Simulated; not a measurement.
# Rock-salt YN: band gap by level of theory

No measured gap is used here. The gap is indirect, from Γ to X, with and without spin–orbit coupling, also in the rows not marked so.

| level (code) | value (eV) | cell (Å³/atom) |
|---|---|---|
| LDA | 0.09 | 14.50 |
| LDA+SOC | 0.07 (indirect) | 14.50 |
| BLYP | 0.33 | 14.50 |
| PBE | 0.18 | 14.50 |
| PBEsol+SOC | 0.08 (indirect) | 14.50 |
| rVV10 | 0.25 | 14.97 |
| r²SCAN-D4 | 0.57 | 14.56 |
| r²SCAN+rVV10 | 0.54 | 14.57 |
| HSE06+SOC | 1.05 (indirect) | 14.50 |
| PBE0+SOC | 1.70 (indirect) | 14.50 |
| r²SCANh | 1.14 | 14.62 |
| Hartree–Fock | 7.73 | 14.50 |

Computed values are for a static lattice. Levels without +SOC have no spin–orbit coupling; where heavier elements are present it shifts gaps, mostly down, and can invert bands.  Values are at the measured cell; rVV10 at the level's own equilibrium cell; r²SCAN-D4 at the level's own relaxed cell; r²SCAN+rVV10 at the level's own equilibrium cell; r²SCANh at the level's own relaxed cell. Cutoffs and k meshes differ between the levels. The program's density-functional and Hartree–Fock values are scalar-relativistic unless marked +SOC, with PAW data made under PBE.

The program is an electronic-structure code.
